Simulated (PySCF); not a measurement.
# [NO2]+ (SMILES O=[N+]=O): levels of theory compared

We compute a comparison of 6 runs (HF/STO-3G, HF/3-21G, B3LYP/6-31G*, PBE/def2-TZVPPD, wB97M-V/def2-TZVPPD, wB97X/def2-TZVPPD) of [NO2]+. 

Program for the calculation: PySCF 2.14.0.

2 further runs of the same task are left out: 2 set aside as unsound or not needed.

### 1 Starting point

[NO2]+: 3 atoms, total charge +1, spin state singlet. As SMILES, `O=[N+]=O`. The O1–N2 distance was set to 1.665 Å, away from the relaxed value.

Bond lengths: N2–O3 1.110 Å. A long bond or contact: O1–N2 1.665 Å.

### 2 The energy at HF/STO-3G (run 1)

The input, run.py:

```python
from pyscf import gto, scf

mol = gto.M(
    atom='''
O     -1.624189     2.627787    -0.594086
N     -0.000019    -0.000019     0.000000
O      1.082794    -1.751795     0.396049
''',
    verbose=3,
    basis='sto-3g',
    unit='bohr',
    max_memory=1860,
    spin=0,
    charge=1,
)

mf = scf.RHF(mol)
mf.conv_tol = 1e-10
mf.kernel()
if not mf.converged:
    mf = mf.newton().run(mf.mo_coeff, mf.mo_occ)

e_tot = mf.e_tot
print('E = %.10f Eh' % e_tot)
```

Run with:

```bash
$ OMP_NUM_THREADS=1 python run.py
```

What it wrote:

```text
converged SCF energy = -200.875478785651
E = -200.8754787857 Eh
```

Run time: 0.62 s. Hardware: 1 thread of Arm Neoverse V1, shared host; peak memory 0.099 GiB.

### 3 A single-point energy at HF/3-21G (run 2)

The input, input.py:

```python
from pyscf import gto, scf

mol = gto.M(
    atom='''
O     -1.624189     2.627787    -0.594086
N     -0.000019    -0.000019     0.000000
O      1.082794    -1.751795     0.396049
''',
    basis='3-21g',
    max_memory=1860,
    charge=1,
    verbose=4,
    unit='bohr',
)

mf = scf.RHF(mol)
mf.conv_tol = 1e-10
mf.kernel()
if not mf.converged:
    mf = mf.newton().run(mf.mo_coeff, mf.mo_occ)

e_final = mf.e_tot
print('E(%s) = %.9f' % ('HF', e_final))
```

Run with:

```bash
$ OMP_NUM_THREADS=1 python input.py
```

What it wrote:

```text
PySCF version 2.14.0

[INPUT] num. atoms = 3
[INPUT] num. electrons = 22
[INPUT] charge = 1
[INPUT] spin (= nelec alpha-beta = 2S) = 0
[INPUT] symmetry False subgroup None
[INPUT] Mole.unit = bohr
[INPUT] Symbol           X                Y                Z      unit          X                Y                Z       unit  Magmom
[INPUT]  1 O     -0.859483805027   1.390564995552  -0.314376772527 AA   -1.624189000000   2.627787000000  -0.594086000000 Bohr   0.0
[INPUT]  2 N     -0.000010054367  -0.000010054367   0.000000000000 AA   -0.000019000000  -0.000019000000   0.000000000000 Bohr   0.0
[INPUT]  3 O      0.572989908921  -0.927009992204   0.209580105208 AA    1.082794000000  -1.751795000000   0.396049000000 Bohr   0.0

[... 50 lines left out ...]
converged SCF energy = -202.389142250288
E(HF) = -202.389142250
```

It took 0.62 s on 1 thread of Arm Neoverse V1, shared host; peak memory 0.099 GiB.

Runs 3 to 5 aren't shown in full; the table further down has their settings and results.

### 4 A single-point energy at wB97X/def2-TZVPPD (run 6)

The input, mol.xyz:

```xyz
3
NO2
O     -0.859484     1.390565    -0.314377
N     -0.000010    -0.000010     0.000000
O      0.572990    -0.927010     0.209580
```

The input, job.py:

```python
from pyscf import gto, dft

molecule = gto.Mole()
molecule.atom = 'mol.xyz'
molecule.verbose = 3
molecule.basis = 'def2-tzvppd'
molecule.charge = 1
molecule.max_memory = 1860
molecule.build()

mf = dft.RKS(molecule, xc='wb97x')
mf.conv_tol = 1e-10
mf.grids.level = 5
mf.kernel()
if not mf.converged:
    mf = mf.newton().run(mf.mo_coeff, mf.mo_occ)

energy = mf.e_tot
print('E = %.10f Eh' % energy)
```

Run with:

```bash
$ OMP_NUM_THREADS=1 python job.py
```

What it wrote:

```text
converged SCF energy = -204.585204091357
E = -204.5852040914 Eh
```

It took 24 s on 1 thread of Arm Neoverse V1, shared host; peak memory 0.61 GiB.

### 5 All runs side by side

| run | level | integration grid | nlc grid | energy (Eh) | HOMO energy (eV) | LUMO energy (eV) | HOMO–LUMO gap (eV) | wall time |
| --- | --- | --- | --- | --- | --- | --- | --- | --- |
| 1 | HF/STO-3G | – | – | -200.875479 | -19.59 | -7.60 | 11.99 | 0.62 s |
| 2 | HF/3-21G | – | – | -202.389142 | -22.49 | -9.14 | 13.35 | 0.62 s |
| 3 | B3LYP/6-31G* (spherical functions) | 5 | – | -204.550591 | -18.32 | -13.65 | 4.67 | 4.8 s |
| 4 | PBE/def2-TZVPPD | 5 | – | -204.473126 | -17.07 | -15.11 | 1.96 | 14 s |
| 5 | wB97M-V/def2-TZVPPD | 5 | 1 | -204.597127 | -20.78 | -10.49 | 10.30 | 54 s |
| 6 | wB97X/def2-TZVPPD | 5 | – | -204.585204 | -20.84 | -10.57 | 10.27 | 24 s |

### 6 What came out

```
            quantity          value
 run 6: total energy  -204.58520 Eh
  run 6: HOMO energy      -20.84 eV
  run 6: LUMO energy      -10.57 eV
run 6: HOMO–LUMO gap       10.27 eV
```

In words: The HOMO–LUMO gap runs from 1.96 eV (PBE/def2-TZVPPD) to 13.35 eV (HF/3-21G). The two ends differ in method and basis. Totals of different functionals can't be ranked against each other. In run 1 the basis is minimal, so the values are rough. All runs together took 99 s, the longest 54 s.
